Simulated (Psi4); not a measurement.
# singlet C2H4N+ at 4 levels

We compute a comparison of 4 runs (HF/3-21G, B3LYP/6-31G*, HSE06/def2-TZVP) of singlet C2H4N+. 

The calculation is run with Psi4 1.11.

4 further runs of the same task are left out: 3 that didn't finish, 1 set aside as unsound or not needed.

### 1 Starting point

C2H4N+: 7 atoms, total charge +1, spin state singlet. As SMILES of the parent species, `[H]/[C]=N/C`. The shape is that of a GFN2-xTB optimisation. That shape belongs to the parent species and isn't relaxed for this state.

Bond lengths: C1–N2 1.232 Å, N2–C3 1.426 Å, C1–H4 1.080 Å, C3–H5 1.093 Å, C3–H6 1.091 Å, C3–H7 1.093 Å. Angles: C1–N2–C3 129.9°, N2–C1–H4 120.9°, N2–C3–H5 111.1°, N2–C3–H6 107.6°, N2–C3–H7 111.5°, H5–C3–H6 108.9°, H5–C3–H7 108.7°, H6–C3–H7 109.0°.

### 2 Energy and gradient at HF/3-21G (run 1)

Input file input.inp:

```
memory 1.6 GB

molecule geom {
  1 1
  C
  N 1 1.231645
  C 2 1.425866 1 129.89689
  H 1 1.080059 2 120.89982 3 179.9042
  H 3 1.092725 2 111.13054 1 -63.79335
  H 3 1.091022 5 108.88712 2 118.28916
  H 3 1.092686 6 108.98542 5 -118.43368
  symmetry c1
  no_reorient
  no_com
}

set globals {
  basis         3-21G
  puream        true
  e_convergence 1e-09
  d_convergence 1e-08
  scf_type      pk
}

energy_value, wavefunction = gradient('hf', return_wfn=True)
oeprop(wavefunction, 'WIBERG_LOWDIN_INDICES', 'DIPOLE', 'QUADRUPOLE')
```

Launch:

```console
psi4 -i input.inp -o input.out -n 1
```

input.out:

```text
[...]
  Running in c1 symmetry.
[...]
  Nuclear repulsion =   65.905961747169371
[...]
  Multiplicity = 1
[...]
  Nalpha       = 11
  Nbeta        = 11
[...]
    Number of basis functions: 35
[...]
   @RHF iter   1:  -131.33233400043832   -4.58783e-01   7.58051e-03 DIIS/ADIIS
[...]
   @RHF iter  13:  -131.38425745751857   -1.36424e-12   6.57154e-09 DIIS
[...]
    Orbital Energies [Eh]
    ---------------------
    Doubly Occupied:
       1A    -15.890486     2A    -11.604200     3A    -11.451753
       4A     -1.586531     5A     -1.267764     6A     -1.049019
       7A     -0.942919     8A     -0.877831     9A     -0.859596
      10A     -0.743370    11A     -0.731143
[...]
  @RHF Final Energy:  -131.38425745751857
   => Energetics <=
    Nuclear Repulsion Energy =             65.9059617471693713
    One-Electron Energy =                -300.5712173204117903
    Two-Electron Energy =                 103.2809981157238326
    Total Energy =                       -131.3842574575185722
[...]
  -Total Gradient:
     Atom            X                  Y                   Z
    ------   -----------------  -----------------  -----------------
       1        0.000310360621    -0.102133793303    -0.168338984111
       2       -0.000253229369     0.070298839461     0.194335132287
       3        0.000271161970     0.027712299959    -0.080649689800
       4       -0.000112062000     0.017753171244     0.044525791270
       5       -0.003665262484    -0.010326341699     0.002327113780
       6        0.000484176660     0.007836665679     0.005308134775
       7        0.002964854602    -0.011140841341     0.002492501799
[...]
 Multipole Moments:
 ------------------------------------------------------------------------------------
     Multipole            Electronic (a.u.)      Nuclear  (a.u.)        Total (a.u.)
 ------------------------------------------------------------------------------------
 L = 1.  Multiply by 2.5417464519 to convert [e a0] to [Debye]
 Dipole X            :          0.0039919           -0.0039944           -0.0000025
 Dipole Y            :          1.6246040           -1.5322539            0.0923501
 Dipole Z            :         -2.5885080            1.7911029           -0.7974051
 Magnitude           :                                                    0.8027350
 L = 2.  Multiply by 1.3450342976 to convert [e a0^2] to [Debye ang]
 Quadrupole XX       :        -18.1339345            5.6308687          -12.5030657
 Quadrupole XY       :          0.0024379           -0.0052931           -0.0028553
[...]
```

Run time: 1.8 s. Hardware: 1 thread of Intel Xeon Platinum 8488C (Sapphire Rapids), shared host; peak memory 0.18 GiB.

### 3 Energy and gradient at B3LYP/6-31G(d) (spherical functions) (run 2)

Input file calc.in:

```
memory 1600 MB

molecule molecule1 {
  1 1
  C
  N 1 1.231645
  C 2 1.425866 1 129.89689
  H 1 1.080059 2 120.89982 3 179.9042
  H 3 1.092725 2 111.13054 1 -63.79335
  H 3 1.091022 5 108.88712 2 118.28916
  H 3 1.092686 6 108.98542 5 -118.43368
  symmetry c1
}

set globals {
  puream true
  e_convergence 1e-09
  d_convergence 1e-08
  scf_type pk
  dft_radial_points 99
  dft_spherical_points 590
}

gradient('b3lyp/6-31G*')
```

Launch:

```console
psi4 -i calc.in -o calc.out -n 1
```

calc.out:

```text
[...]
  Running in c1 symmetry.
[...]
  Nuclear repulsion =   65.905961747169385
[...]
  Multiplicity = 1
[...]
  Nalpha       = 11
  Nbeta        = 11
[...]
    Number of basis functions: 50
[...]
   @RKS iter   1:  -132.86136201437415   -1.05352e-01   9.47990e-03 DIIS/ADIIS
[...]
   @RKS iter  11:  -132.97616425756843   -5.96856e-12   5.39233e-09 DIIS
[...]
    Orbital Energies [Eh]
    ---------------------
    Doubly Occupied:
       1A    -14.712933     2A    -10.576912     3A    -10.459438
       4A     -1.253955     5A     -1.012672     6A     -0.843189
       7A     -0.768030     8A     -0.714626     9A     -0.707782
      10A     -0.615665    11A     -0.600802
[...]
  @RKS Final Energy:  -132.97616425756843
   => Energetics <=
    Nuclear Repulsion Energy =             65.9059617471693855
    One-Electron Energy =                -302.2745298471087381
    Two-Electron Energy =                 118.6220975184283759
    DFT Exchange-Correlation Energy =     -15.2296936760574422
    Empirical Dispersion Energy =           0.0000000000000000
    VV10 Nonlocal Energy =                  0.0000000000000000
    Total Energy =                       -132.9761642575684277
[...]
 Multipole Moments:
 ------------------------------------------------------------------------------------
     Multipole            Electronic (a.u.)      Nuclear  (a.u.)        Total (a.u.)
 ------------------------------------------------------------------------------------
 L = 1.  Multiply by 2.5417464519 to convert [e a0] to [Debye]
 Dipole X            :          0.0036577           -0.0039944           -0.0003366
 Dipole Y            :          1.6221103           -1.5322539            0.0898564
 Dipole Z            :         -2.3551398            1.7911029           -0.5640369
 Magnitude           :                                                    0.5711496
[...]
  -Total Gradient:
     Atom            X                  Y                   Z
    ------   -----------------  -----------------  -----------------
       1        0.000224436842    -0.072910607980    -0.116242801337
       2       -0.000170765666     0.071240165704     0.126348920750
       3        0.000301044550     0.004190023969    -0.050188563770
       4       -0.000081288760     0.004960540850     0.038312535093
       5        0.004697311163    -0.005444190811     0.002639975974
       6       -0.000016606523     0.003545149679    -0.004285897112
       7       -0.004953972899    -0.005581191951     0.003413684937
[...]
```

Wall time 9.9 s (1 thread of Intel Xeon Platinum 8488C (Sapphire Rapids), shared host); peak memory 0.77 GiB.

Run 3 isn't shown in full; the table further down has it.

### 4 The energy at HSE06/def2-TZVP (run 4)

Input file c2h4n.dat:

```
memory 1600 MB

molecule {
  1 1
  C     -1.234080    -0.585500    -0.745890
  N     -0.626320     0.006110     0.147180
  C      0.768900     0.264240     0.287980
  H     -2.307290    -0.699770    -0.704770
  H      1.333000    -0.665780     0.392390
  H      0.903430     0.862130     1.190620
  H      1.162370     0.818570    -0.567510
  units angstrom
  symmetry c1
  no_reorient
  no_com
}

set basis def2-TZVP
set puream true
set e_convergence 1e-09
set d_convergence 1e-08
set scf_type pk
set dft_radial_points 99
set dft_spherical_points 590

energy("hse06")
```

Launch:

```console
psi4 -n 1 c2h4n.dat c2h4n.out
```

c2h4n.out:

```text
[...]
  Running in c1 symmetry.
[...]
  Nuclear repulsion =   65.905960009980760
[...]
  Multiplicity = 1
[...]
  Nalpha       = 11
  Nbeta        = 11
[...]
    Number of basis functions: 117
[...]
   @RKS iter   1:  -132.70163904537611   -1.00229e-01   5.14723e-03 DIIS/ADIIS
[...]
   @RKS iter  12:  -132.86990628905167   -1.07178e-10   2.13881e-09 DIIS
[...]
    Orbital Energies [Eh]
    ---------------------
    Doubly Occupied:
       1A    -14.743541     2A    -10.597734     3A    -10.484890
       4A     -1.259439     5A     -1.013985     6A     -0.839613
       7A     -0.763691     8A     -0.711360     9A     -0.703523
      10A     -0.608646    11A     -0.594430
[...]
  @RKS Final Energy:  -132.86990628905167
   => Energetics <=
    Nuclear Repulsion Energy =             65.9059600099807597
    One-Electron Energy =                -302.4280015941460533
    Two-Electron Energy =                 118.1713804040591071
    DFT Exchange-Correlation Energy =     -14.5192451089454906
    Empirical Dispersion Energy =           0.0000000000000000
    VV10 Nonlocal Energy =                  0.0000000000000000
    Total Energy =                       -132.8699062890516700
[...]
 Multipole Moments:
 ------------------------------------------------------------------------------------
     Multipole            Electronic (a.u.)      Nuclear  (a.u.)        Total (a.u.)
 ------------------------------------------------------------------------------------
 L = 1.  Multiply by 2.5417464519 to convert [e a0] to [Debye]
 Dipole X            :         10.5591067          -11.4967347           -0.9376280
 Dipole Y            :          2.5542775           -2.9661897           -0.4119122
 Dipole Z            :          2.1486170           -2.6578431           -0.5092261
 Magnitude           :                                                    1.1437347
[...]
```

It took 42 s on 1 thread of Intel Xeon Platinum 8488C (Sapphire Rapids), shared host; peak memory 0.88 GiB.

### 5 The series

| run | level | integration grid | Cartesian functions | energy (Eh) | HOMO energy (eV) | LUMO energy (eV) | HOMO–LUMO gap (eV) | wall time |
| --- | --- | --- | --- | --- | --- | --- | --- | --- |
| 1 | HF/3-21G | – | no | -131.384257 | -19.90 | -6.78 | 13.12 | 1.8 s |
| 2 | B3LYP/6-31G* (spherical functions) | 99 radial × 590 angular | no | -132.976164 | -16.35 | -11.08 | 5.27 | 9.9 s |
| 3 | B3LYP/6-31G* (Cartesian functions) | 99 radial × 590 angular | yes | -132.979011 | -16.35 | -11.08 | 5.27 | 10 s |
| 4 | HSE06/def2-TZVP | 99 radial × 590 angular | no | -132.869906 | -16.18 | -11.26 | 4.92 | 42 s |

### 6 What came out

| quantity | value |
| --- | --- |
| run 4: total energy | -132.86991 Eh |
| run 4: HOMO energy | -16.18 eV |
| run 4: LUMO energy | -11.26 eV |
| run 4: HOMO–LUMO gap | 4.92 eV |

The HOMO–LUMO gap runs from 4.92 eV (HSE06/def2-TZVP) to 13.12 eV (HF/3-21G). The two ends differ in method and basis. Totals of different functionals can't be ranked against each other. All runs together took 64 s, the longest 42 s.
